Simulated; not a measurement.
Input file:

```yaml
crystal:
  periodic: [false, false, false]
  atoms:
    - {symbol: C, position_ang: [-1.931503, 0.038195, -0.000001]}
    - {symbol: H, position_ang: [-2.294709, 1.065495, 0.000000]}
    - {symbol: H, position_ang: [-2.294709, -0.475456, 0.889668]}
    - {symbol: H, position_ang: [-2.294708, -0.475456, -0.889669]}
    - {symbol: H, position_ang: [-0.516503, 0.038195, 0.000000]}
    - {symbol: Si, position_ang: [0.977497, 0.038195, 0.000000]}
    - {symbol: H, position_ang: [1.589677, -0.836090, 1.090013]}
    - {symbol: H, position_ang: [1.589678, -0.836089, -1.090012]}
basis:
  gaussian: {orbitals: cc-pVDZ}
magnetization: {spin_polarized: false}
correlation: {method: mp2, electrons: outside_noble_gas}
scf: {lower_state_search: off}
```

```sh
$ dft run in.yaml --threads 1 --pin off --events-out ev --progress --plain --max-ram 2393MiB
```

Log:

```
these checks for a lower state are left out or cut short: stability, starts, cluster_reference, orbital_swaps, neighbouring_geometries, increment
574 factors; integrals over basis functions are off by at most 1.2e-3 eV
mean field evaluation 1: about -8981.5847 eV, gradient 2.0e1 eV
mean field evaluation 2: about -8981.5859 eV, gradient 2.0e1 eV
mean field evaluation 4: about -8983.1638 eV, gradient 2.5e0 eV
mean field evaluation 8: about -8983.2499 eV, gradient 1.5e-1 eV
mean field -8983.25043030 eV, -330.1283642476 hartree, gradient 1.7e-6 eV, S^2 0.000000; 0 other end points of the search recorded, 0 dependent functions left out
6 core orbitals not correlated: weight in the atoms' cores, before any rotation towards them, 1.000 or more for the frozen orbitals, at most 0.000 for the correlated occupied ones
reference -8983.25043030 eV, -330.1283642476 hartree; 7, 7 occupied and 49, 49 virtual orbitals, 574 factors
second order -7.42741238 eV of doubles, -0.00000000 eV of singles
Total energy: -8990.67784268 eV, -330.4013166180 hartree
Checks for a lower state left out: stability, starts, cluster_reference, orbital_swaps, neighbouring_geometries, increment
```

Ran on 1 thread of Intel Xeon Platinum 8259CL, shared host: 0.6 s wall, 0.22 GiB peak host memory.
